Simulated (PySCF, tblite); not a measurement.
# H₁₀BrN₃, a gas-phase cluster of small molecules as drawn: NMR shifts, interaction energy, spin-spin couplings and core binding energies, part 3 of 3

tblite 0.8.0 and PySCF 2.14.0. Atoms count from 0, parts from 1. The steps go on from the part before.

## 7. Indirect couplings: B3LYP/pcSseg-1+pcJ-1

What the job is given:

```
{"job": {"kind": "j", "xc": "B3LYP", "basis": "pcJ-1"}, "charge": 0, "multiplicity": 1, "parts": [{"atoms": "0-1", "charge": 0, "multiplicity": 1}, {"atoms": "2-5", "charge": 0, "multiplicity": 1}, {"atoms": "6-9", "charge": 0, "multiplicity": 1}, {"atoms": "10-13", "charge": 0, "multiplicity": 1}]}
Br     0.032934     1.646581     0.153675
H     -1.639570     0.762919    -0.941424
N     -2.132888     0.694699    -1.874644
H     -2.946098     0.085922    -1.859940
H     -2.361717     1.705015    -2.087156
H     -1.362560     0.359281    -2.517237
N     -2.109267     3.467601    -1.891164
H     -1.720387     4.034585    -2.639478
H     -2.808933     4.033135    -1.418335
H     -1.355067     3.289304    -1.213139
N      0.358609     0.133939    -2.954982
H      0.764905    -0.796864    -2.991795
H      0.783356     0.676990    -3.701603
H      0.647547     0.559789    -2.063065
```

Level: B3LYP/pcJ-1 Br:pcSseg-1 indirect spin-spin coupling, non-relativistic, gas phase.

Standard output:

```text
coarse grid: 47416 points
cycle   1  E = -2744.1908901790  dE = -1.456e+00  |g| = 8.497e-01  |ddm| = 2.271e+00
cycle   2  E = -2744.1744878869  dE =  1.640e-02  |g| = 6.982e-01  |ddm| = 1.252e+00
cycle   3  E = -2744.2631122105  dE = -8.862e-02  |g| = 2.510e-01  |ddm| = 6.838e-01
cycle   4  E = -2744.2741084761  dE = -1.100e-02  |g| = 3.527e-02  |ddm| = 1.621e-01
cycle   5  E = -2744.2743583379  dE = -2.499e-04  |g| = 1.687e-02  |ddm| = 4.983e-02
cycle   6  E = -2744.2743978050  dE = -3.947e-05  |g| = 1.465e-03  |ddm| = 9.653e-03
cycle   7  E = -2744.2743981965  dE = -3.915e-07  |g| = 8.454e-04  |ddm| = 2.624e-03
final grid: 99776 points
cycle   8  E = -2744.2743994332  dE =  4.612e-08  |g| = 1.145e-03  |ddm| = 2.451e-03
cycle   9  E = -2744.2743992600  dE =  1.732e-07  |g| = 1.537e-03  |ddm| = 2.498e-03
cycle  10  E = -2744.2743996658  dE = -4.058e-07  |g| = 7.913e-05  |ddm| = 1.318e-03
cycle  11  E = -2744.2743996670  dE = -1.212e-09  |g| = 8.915e-06  |ddm| = 7.145e-05
cycle  12  E = -2744.2743996670  dE = -1.273e-11  |g| = 3.003e-06  |ddm| = 1.163e-05
converged SCF energy = -2744.2743996670

Indirect spin-spin couplings (Hz)
  i      j    bonds     total        FC       PSO       DSO        SD
  1 H    2 N    1    -67.703   -66.155    -1.247    -0.335     0.034
  1 H    3 H    2     -8.048    -8.793     4.849    -4.103         -
  1 H    4 H    2    -14.488   -15.414     2.576    -1.650         -
  1 H    5 H    2    -14.468   -15.395     2.574    -1.647         -
  1 H    6 N   99      0.753     0.740     0.089    -0.090     0.014
  1 H    7 H   99      0.280     0.146     1.097    -0.963         -
  1 H    8 H   99      0.207     0.006     0.578    -0.377         -
  1 H    9 H   99      0.872     0.128    -1.861     2.605         -
  1 H   10 N   99      0.753     0.741     0.089    -0.090     0.014
  1 H   11 H   99      0.202     0.006     0.620    -0.425         -
  1 H   12 H   99      0.276     0.142     1.069    -0.935         -
  1 H   13 H   99      0.876     0.130    -1.870     2.616         -
  2 N    3 H    1    -73.602   -70.697    -2.619    -0.211    -0.076
  2 N    4 H    1    -71.931   -70.537    -1.123    -0.276     0.006
  2 N    5 H    1    -71.903   -70.514    -1.119    -0.277     0.006
  2 N    6 N   99      6.563     6.604    -0.056     0.008     0.007
  2 N    9 H   99      0.782     0.783     0.071    -0.095     0.023
  2 N   10 N   99      6.572     6.613    -0.056     0.008     0.008
  2 N   13 H   99      0.786     0.786     0.071    -0.094     0.023
  3 H    4 H    2     -7.598    -7.964     4.879    -4.512         -
  3 H    5 H    2     -7.617    -7.983     4.871    -4.504         -
  3 H    6 N   99      0.161     0.196    -0.074     0.084    -0.045
  3 H    9 H   99      0.331     0.227     1.309    -1.205         -
  3 H   10 N   99      0.172     0.206    -0.073     0.084    -0.045
  3 H   13 H   99      0.324     0.219     1.293    -1.188         -
  4 H    5 H    2    -10.425   -10.855     3.498    -3.068         -
  4 H    6 N   99      3.637     3.593     0.569    -0.396    -0.129
  4 H    7 H   99      0.156    -0.057     0.636    -0.423         -
  4 H    8 H   99      0.195    -0.025     0.576    -0.357         -
  4 H    9 H   99      0.265    -0.440    -1.479     2.184         -
  4 H   10 N   99      0.538     0.513     0.005     0.003     0.017
  4 H   12 H   99      0.306     0.236     0.382    -0.312         -
  4 H   13 H   99      0.290     0.054     0.023     0.213         -
  5 H    6 N   99      0.540     0.515     0.005     0.003     0.017
  5 H    7 H   99      0.297     0.230     0.405    -0.338         -
  5 H    9 H   99      0.294     0.052    -0.015     0.257         -
  5 H   10 N   99      3.619     3.576     0.569    -0.396    -0.131
  5 H   11 H   99      0.183    -0.036     0.604    -0.385         -
  5 H   12 H   99      0.175    -0.041     0.608    -0.392         -
  5 H   13 H   99      0.264    -0.442    -1.477     2.183         -
  6 N    7 H    1    -64.901   -61.422    -3.128    -0.156    -0.195
  6 N    8 H    1    -64.832   -61.376    -3.110    -0.155    -0.192
  6 N    9 H    1    -67.622   -65.230    -2.051    -0.217    -0.124
  7 H    9 H    2    -11.292   -12.003     4.818    -4.107         -
  8 H    9 H    2    -11.780   -12.491     4.768    -4.057         -
 10 N   11 H    1    -64.888   -61.429    -3.112    -0.154    -0.193
 10 N   12 H    1    -64.863   -61.383    -3.129    -0.157    -0.194
 10 N   13 H    1    -67.680   -65.293    -2.046    -0.217    -0.124
 11 H   13 H    2    -11.580   -12.288     4.798    -4.090         -
 12 H   13 H    2    -11.462   -12.179     4.789    -4.072         -

== part 1 alone, relaxed ==
coarse grid: 9808 points
cycle   1  E = -2574.5039357947  dE = -1.223e+00  |g| = 7.130e-01  |ddm| = 1.070e+00
cycle   2  E = -2574.5120385951  dE = -8.103e-03  |g| = 3.404e-01  |ddm| = 2.994e-01
cycle   3  E = -2574.5188330559  dE = -6.794e-03  |g| = 6.311e-02  |ddm| = 1.579e-01
cycle   4  E = -2574.5193065624  dE = -4.735e-04  |g| = 8.350e-03  |ddm| = 4.556e-02
cycle   5  E = -2574.5193272537  dE = -2.069e-05  |g| = 1.054e-03  |ddm| = 8.777e-03
cycle   6  E = -2574.5193275042  dE = -2.505e-07  |g| = 2.693e-04  |ddm| = 1.430e-03
final grid: 18448 points
cycle   7  E = -2574.5193133799  dE = -6.171e-10  |g| = 3.237e-04  |ddm| = 6.715e-04
cycle   8  E = -2574.5193133784  dE =  1.519e-09  |g| = 3.684e-04  |ddm| = 6.288e-04
cycle   9  E = -2574.5193133958  dE = -1.739e-08  |g| = 1.157e-05  |ddm| = 2.948e-04
cycle  10  E = -2574.5193133958  dE = -2.819e-11  |g| = 9.322e-07  |ddm| = 1.769e-05
converged SCF energy = -2574.5193133958

Indirect spin-spin couplings (Hz)
  i      j    bonds     total        FC       PSO       DSO        SD

== part 2 alone, relaxed ==
coarse grid: 2928 points
cycle   1  E = -56.5230334459  dE = -8.509e-02  |g| = 4.107e-01  |ddm| = 1.173e+00
cycle   2  E = -56.4941677763  dE =  2.887e-02  |g| = 5.615e-01  |ddm| = 5.524e-01
cycle   3  E = -56.5588859013  dE = -6.472e-02  |g| = 1.981e-02  |ddm| = 3.136e-01
cycle   4  E = -56.5589509461  dE = -6.504e-05  |g| = 3.581e-03  |ddm| = 1.461e-02
cycle   5  E = -56.5589530945  dE = -2.148e-06  |g| = 1.780e-04  |ddm| = 1.954e-03
final grid: 27112 points
cycle   6  E = -56.5632975349  dE = -1.141e-05  |g| = 4.546e-03  |ddm| = 5.950e-03
cycle   7  E = -56.5632936077  dE =  3.927e-06  |g| = 6.465e-03  |ddm| = 5.690e-03
cycle   8  E = -56.5633016908  dE = -8.083e-06  |g| = 7.762e-05  |ddm| = 3.253e-03
cycle   9  E = -56.5633016919  dE = -1.071e-09  |g| = 7.136e-06  |ddm| = 3.840e-05
cycle  10  E = -56.5633016919  dE = -9.550e-12  |g| = 2.167e-06  |ddm| = 7.777e-06
converged SCF energy = -56.5633016919

Indirect spin-spin couplings (Hz)
  i      j    bonds     total        FC       PSO       DSO        SD
  0 N    1 H    1    -61.846   -58.387    -3.159    -0.075    -0.225
  0 N    2 H    1    -61.856   -58.397    -3.159    -0.075    -0.225
  0 N    3 H    1    -61.854   -58.395    -3.159    -0.075    -0.225
  1 H    2 H    2     -9.975   -10.924     5.703    -5.228     0.474
  1 H    3 H    2     -9.976   -10.925     5.703    -5.227     0.474
  2 H    3 H    2     -9.983   -10.933     5.703    -5.227     0.474

== part 3 alone, relaxed ==
coarse grid: 2928 points
cycle   1  E = -56.5230334459  dE = -8.509e-02  |g| = 4.107e-01  |ddm| = 1.173e+00
cycle   2  E = -56.4941677763  dE =  2.887e-02  |g| = 5.615e-01  |ddm| = 5.524e-01
cycle   3  E = -56.5588859013  dE = -6.472e-02  |g| = 1.981e-02  |ddm| = 3.136e-01
cycle   4  E = -56.5589509461  dE = -6.504e-05  |g| = 3.581e-03  |ddm| = 1.461e-02
cycle   5  E = -56.5589530945  dE = -2.148e-06  |g| = 1.780e-04  |ddm| = 1.954e-03
final grid: 27112 points
cycle   6  E = -56.5632975349  dE = -1.141e-05  |g| = 4.546e-03  |ddm| = 5.950e-03
cycle   7  E = -56.5632936077  dE =  3.927e-06  |g| = 6.465e-03  |ddm| = 5.690e-03
cycle   8  E = -56.5633016908  dE = -8.083e-06  |g| = 7.762e-05  |ddm| = 3.253e-03
cycle   9  E = -56.5633016919  dE = -1.071e-09  |g| = 7.136e-06  |ddm| = 3.840e-05
cycle  10  E = -56.5633016919  dE = -9.550e-12  |g| = 2.167e-06  |ddm| = 7.777e-06
converged SCF energy = -56.5633016919

Indirect spin-spin couplings (Hz)
  i      j    bonds     total        FC       PSO       DSO        SD
  0 N    1 H    1    -61.850   -58.391    -3.159    -0.075    -0.225
  0 N    2 H    1    -61.850   -58.391    -3.159    -0.075    -0.225
  0 N    3 H    1    -61.854   -58.395    -3.159    -0.075    -0.225
  1 H    3 H    2     -9.979   -10.928     5.703    -5.227     0.474
  2 H    3 H    2     -9.979   -10.928     5.703    -5.227     0.474
```

Wall time 34 s (1 thread of Intel Xeon Platinum 8488C, shared host); peak memory 1 GiB.

Beyond four bonds or across contacts, the largest of 1 Hz or more: N2–N10 6.6 Hz, N2–N6 6.6 Hz, H4–N6 3.6 Hz, H5–N10 3.6 Hz.

A choice of the couplings up to four bonds, sorted by the number of bonds; isotopes 1H, 15N:

```csv
pair,bonds,J (Hz),Fermi contact (Hz)
N2–H3,1,-73.6,-70.7
N2–H4,1,-71.9,-70.5
N2–H5,1,-71.9,-70.5
H1–N2,1,-67.7,-66.2
N10–H13,1,-67.7,-65.3
N6–H9,1,-67.6,-65.2
N6–H7,1,-64.9,-61.4
N10–H11,1,-64.9,-61.4
N10–H12,1,-64.9,-61.4
H1–H4,2,-14.5,-15.4
H1–H5,2,-14.5,-15.4
H8–H9,2,-11.8,-12.5
H11–H13,2,-11.6,-12.3
H12–H13,2,-11.5,-12.2
H7–H9,2,-11.3,-12.0
H4–H5,2,-10.4,-10.9
H1–H3,2,-8.0,-8.8
H3–H5,2,-7.6,-8.0
```

The spin-dipole term was solved for some atoms only; pairs without it lack that part.

The response was solved for the nuclei of H, N alone, so couplings that need other nuclei can be missing.

Quadrupole couplings from the field gradients of the same density:

```csv
atom,isotope,eQq/h (MHz),η
Br0,79Br,36.0,0.45
N6,14N,-3.968,0.22
N10,14N,-3.967,0.22
N2,14N,1.446,0.01
```

## 8. X-ray photoelectron lines: SCAN, X2C

Settings changed since step 7:

```diff
@@ -1,2 +1,2 @@
-{"job": {"kind": "j", "xc": "B3LYP", "basis": "pcJ-1"}, "charge": 0, "multiplicity": 1, "parts": [{"atoms": "0-1", "charge": 0, "multiplicity": 1}, {"atoms": "2-5", "charge": 0, "multiplicity": 1}, {"atoms": "6-9", "charge": 0, "multiplicity": 1}, {"atoms": "10-13", "charge": 0, "multiplicity": 1}]}
+{"job": {"kind": "xps", "holes": 3}, "charge": 0, "multiplicity": 1, "parts": [{"atoms": "0-1", "charge": 0, "multiplicity": 1}, {"atoms": "2-5", "charge": 0, "multiplicity": 1}, {"atoms": "6-9", "charge": 0, "multiplicity": 1}, {"atoms": "10-13", "charge": 0, "multiplicity": 1}]}
 Br     0.032934     1.646581     0.153675
```

Method: delta-SCF UKS SCAN, pcX-2 on the ionised atom, pcseg-1 elsewhere, spin-free X2C.

Standard output:

```text
ground state, core basis on atom 2 (N), 150 functions
  cycle   1  E = -2768.85832526  |g| = 6.16e-01
  cycle   2  E = -2768.80772057  |g| = 7.82e-01
  cycle   3  E = -2768.95531382  |g| = 9.95e-02
  cycle   4  E = -2768.95756092  |g| = 2.71e-02
  cycle   5  E = -2768.95769557  |g| = 8.20e-03
  cycle   6  E = -2768.95770521  |g| = 2.71e-03
  cycle   7  E = -2768.95770928  |g| = 7.71e-04
  cycle   8  E = -2768.95770751  |g| = 1.37e-04
  E(ground) = -2769.11378310 Eh
hole in N 1s of atom 2
  cycle   1  E = -2753.31175363  |g| = 1.85e+00
  cycle   2  E = -2748.89697709  |g| = 3.08e+00
  cycle   3  E = -2753.71179701  |g| = 6.35e-01
  cycle   4  E = -2753.93938090  |g| = 3.32e-01
  cycle   5  E = -2753.99485894  |g| = 9.87e-02
  cycle   6  E = -2753.99845393  |g| = 4.12e-02
  cycle   7  E = -2753.99916724  |g| = 1.42e-02
  cycle   8  E = -2753.99930152  |g| = 3.12e-03
  cycle   9  E = -2753.99930803  |g| = 1.17e-03
  cycle  10  E = -2753.99930985  |g| = 3.97e-04
  E(ion) = -2754.15487575 Eh   <S^2> = 0.7665   hole on atom = 1.000   binding energy = 407.053 eV
ground state, core basis on atom 10 (N), 150 functions
  cycle   1  E = -2768.95703006  |g| = 7.30e-02
  cycle   2  E = -2768.95699656  |g| = 2.02e-02
  cycle   3  E = -2768.95692230  |g| = 2.76e-02
  cycle   4  E = -2768.95707860  |g| = 8.68e-04
  cycle   5  E = -2768.95707833  |g| = 2.53e-04
  E(ground) = -2769.11352916 Eh
hole in N 1s of atom 10
  cycle   1  E = -2753.37323777  |g| = 1.85e+00
  cycle   2  E = -2745.43501262  |g| = 3.35e+00
  cycle   3  E = -2753.69388155  |g| = 6.99e-01
  cycle   4  E = -2754.01073012  |g| = 2.90e-01
  cycle   5  E = -2754.05263187  |g| = 9.55e-02
  cycle   6  E = -2754.05646338  |g| = 4.56e-02
  cycle   7  E = -2754.05748997  |g| = 7.97e-03
  cycle   8  E = -2754.05752420  |g| = 3.24e-03
  cycle   9  E = -2754.05753027  |g| = 8.81e-04
  cycle  10  E = -2754.05753063  |g| = 2.40e-04
  E(ion) = -2754.21283392 Eh   <S^2> = 0.7649   hole on atom = 1.000   binding energy = 405.469 eV

== part 2 alone, relaxed ==
ground state, core basis on atom 0 (N), 60 functions
  cycle   1  E = -56.53551362  |g| = 4.41e-01
  cycle   2  E = -56.47623259  |g| = 6.95e-01
  cycle   3  E = -56.57727948  |g| = 2.60e-02
  cycle   4  E = -56.57735756  |g| = 5.69e-03
  cycle   5  E = -56.57736001  |g| = 1.51e-03
  cycle   6  E = -56.57736070  |g| = 3.10e-05
  E(ground) = -56.57676106 Eh
hole in N 1s of atom 0
  cycle   1  E = -41.01425668  |g| = 1.84e+00
  cycle   2  E = -40.68948778  |g| = 1.86e+00
  cycle   3  E = -41.65370040  |g| = 2.82e-01
  cycle   4  E = -41.67427906  |g| = 1.72e-02
  cycle   5  E = -41.67437161  |g| = 6.95e-03
  cycle   6  E = -41.67439319  |g| = 1.61e-03
  cycle   7  E = -41.67439552  |g| = 5.37e-04
  cycle   8  E = -41.67439577  |g| = 1.10e-04
  E(ion) = -41.67332076 Eh   <S^2> = 0.7640   hole on atom = 1.000   binding energy = 405.543 eV
```

Run time: 20 s. Hardware: 1 thread of Intel Xeon Platinum 8488C, shared host; peak memory 0.74 GiB.

The holes in one table. −ε is the ground-state orbital energy:

```csv
hole,stands for,ΔSCF (eV),−ε (eV),⟨S²⟩
N1s on N2,N2,407.05,387.6,0.767
N1s on N10,"N6, N10",405.47,385.9,0.765
```

Each hole run stands for the others of its class of like atoms.

## 9. Comparing the runs

Energies in kcal/mol, with wall time:

```csv
run,counterpoise,BSSE,electrostatic,Pauli,orbital,dispersion,time
wB97M-D3(BJ)/def2-SVPD,-99.84,4.12,-118.8,222.3,-202.1,-5.35,53 s
PBE0-D3(BJ)/def2-SVPD,-103.0,4.03,-118.7,216.1,-200.9,-3.61,28 s
```

## 10. Summary of results

What follows sums up all 3 parts.

```
                                                   quantity                                                                                  value
                                  binding energy (GFN2-xTB)                                                                        -28.15 kcal/mol
                                                point group                                                                                     Cs
                       rotational constants (main isotopes)                                                                   2.46, 1.82, 1.26 GHz
                            shieldings of H (PBE0/pcSseg-1)  H5 20.3, H4 20.3, H1 20.6, H13 27.5, H9 27.5, H3 29.5, H8 30.9, H11 30.9 ppm and more
  interaction energy, counterpoise (wB97M-D3(BJ)/def2-SVPD)                                                                        -99.84 kcal/mol
                                        superposition error                                                                          4.12 kcal/mol
                          binding energy (with deformation)                                                                        -34.89 kcal/mol
       largest coupling of the table (B3LYP/pcSseg-1+pcJ-1)                                                                1J(N,H) N2–H3, -73.6 Hz
                           N1s binding energies, SCAN/pcX-2                                                               N2 407.05, N10 405.47 eV
range of the interaction energy over the runs of this table                                                              -103.0 to -99.84 kcal/mol
```

What this shows: Bonds broke on relaxing, so the results belong to the rearranged structure. New bonds formed on relaxing, so the results belong to the rearranged structure. At its xTB geometry the search ends with the contact H1···N2 (bond, 1.08 Å); 6 starts can't prove it the lowest minimum. Further contacts there: H4···N6 (hydrogen bond, 1.66 Å), H5···N10 (hydrogen bond, 1.66 Å). A later relaxation moves these distances. The start of the PBE0/def2-SVPD relaxation was shaken at random by about 0.01 Å, so part of the energy gained, and of the first lengths quoted, undoes that. At this geometry H1 has moved to N2 of another part (1.06 Å), so this energy is mostly that of cutting a chemical bond between strained fragments, not an intermolecular interaction. The parts are strongly deformed in the cluster, so the interaction energy holds bonds cut by the partition and is not to be read as the attraction of intact molecules. The interaction energy runs from -103.0 (PBE0-D3(BJ)/def2-SVPD) to -99.84 kcal/mol (wB97M-D3(BJ)/def2-SVPD). Spin-orbit coupling is left out, which matters for shieldings and couplings at and beside the heavy atoms.
